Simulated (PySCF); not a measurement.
Several orderings of computed values.

Species are written as SMILES; each is one conformer at its optimised geometry, gas phase, non-relativistic unless stated; the electronic structure was computed with PySCF and density fitting.

Dipoles, sizes and rotational constants follow the conformer. The torsions of the flexible species, by atom-mapped SMILES:
- `[CH3:1][O:2][C:3]1=[CH:4][P@H+:5]([CH2:6][PH2:7])[CH:8]=[C:9]1[CH3:10]`: C1–O2–C3–C4 -1°, C4–P5–C6–P7 -175°, H–P7–C6–P5 -175°, H–P7–C6–P5 91°
- `[CH3:1][CH2:2]/[C:3]([SiH3:4])=[P:5]/[N:6]([CH3:7])[CH2:8][CH3:9]`: C1–C2–C3–Si4 173°, C3–P5–N6–C7 67°, P5–N6–C8–C9 -75°
- `[CH3:1]/[N:2]=[CH:3]/[C:4]#[C:5][CH2:6][Si@@H:7]1[CH2:8][C@H:9]1[F:10]`: C5–C6–Si7–C8 27°
- `[CH2:1]=[CH:2][c:3]1[cH:4][c:5]([SiH2:6][S:7][SiH3:8])[n:9][nH:10]1`: C1–C2–C3–C4 1°, C4–C5–Si6–S7 -106°, C5–Si6–S7–Si8 -35°
- `[CH3:1][CH:2]([CH3:3])[C@:4]1([F:5])[SiH2:6][CH:7]=[C:8]1[C:9]#[N:10]`: C1–C2–C4–F5 67°

The conformers of `C=NCC(C)(C)C[SiH2]P` and `C#C[C@@H]1CNC(=O)[C@H]1SC` aren't listed.

(1) Rank by HOMO energy, highest first (PBE0/pcSseg-1 at GFN2-xTB geometries).
A. `C1(=O)[C@@H](SC)[C@H](C#C)CN1` (C7H9NOS)
B. `C=NCC(C)(C)C[SiH2]P` (C6H16NPSi)
C. `C#C` (C2H2)
D. `C#CC(C)(C)F` (C5H7F)
E. `CC/C([SiH3])=P/N(C)CC` (C6H16NPSi)
F. `C[C@@H]1[SiH2]O[Si@@]1(C)Cl` (C3H9ClOSi2)
G. `COC1=C[P@H+](CP)C=C1C` ([C7H13OP2]+)

(2) Give the two extremes of that set in hartree.

(3) Rank by HOMO–LUMO gap, lowest first (PBE0/pcSseg-1 at GFN2-xTB geometries).
A. `C#C[C@@H]1CNC(=O)[C@H]1SC` (C7H9NOS)
B. `FC(C)(C)C#C` (C5H7F)
C. `C/N=C/C#CC[Si@@H]1C[C@H]1F` (C7H10FNSi)
D. `C=NCC(C)(C)C[SiH2]P` (C6H16NPSi)
E. `C#C` (C2H2)
F. `C=Cc1cc([SiH2]S[SiH3])n[nH]1` (C5H10N2SSi2)
G. `COC1=C[P@H+](CP)C=C1C` ([C7H13OP2]+)

(4) Rank by smallest rotational constant, highest first (GFN2-xTB).
A. `CC(C)[C@]1(F)[SiH2]C=C1C#N` (C7H10FNSi)
B. `C#C` (C2H2)
C. `C=Cc1cc([SiH2]S[SiH3])n[nH]1` (C5H10N2SSi2)
D. `C(C#C)(F)(C)C` (C5H7F)
E. `CC/C([SiH3])=P/N(C)CC` (C6H16NPSi)

(5) Rank by dipole moment, lowest first (PBE0/pcSseg-1 at GFN2-xTB geometries).
A. `C#C` (C2H2)
B. `CC/C([SiH3])=P/N(C)CC` (C6H16NPSi)
C. `C#CC(C)(C)F` (C5H7F)
D. `C(C[Si@@H]1C[C@H]1F)#C/C=N/C` (C7H10FNSi)
E. `C[C@@H]1[SiH2]O[Si@@]1(C)Cl` (C3H9ClOSi2)

## Answers

(1) E (-5.82 eV), A (-6.47 eV), B (-7.22 eV), F (-7.72 eV), D (-8.10 eV), C (-8.46 eV), G (-11.11 eV).

(2) `COC1=C[P@H+](CP)C=C1C`: -0.408 Eh; `CC/C([SiH3])=P/N(C)CC`: -0.214 Eh.

(3) G (4.99 eV), F (5.64 eV), C (5.77 eV), A (6.46 eV), D (6.90 eV), B (8.69 eV), E (9.53 eV).

(4) B (36.056 GHz), D (2.726 GHz), A (0.836 GHz), E (0.555 GHz), C (0.394 GHz).

(5) A (0.00 D), B (1.02 D), C (1.97 D), E (2.60 D), D (2.87 D).

Timing: 10 timed runs behind this (PBE0/pcSseg-1 NMR shielding; inputs of 4 to 25 atoms) took 1.2 s to 2.4 min of wall time each (median 66 s), on one thread of various Arm Neoverse and Intel Xeon processors (where recorded). Some hosts were shared, so the times are rough.
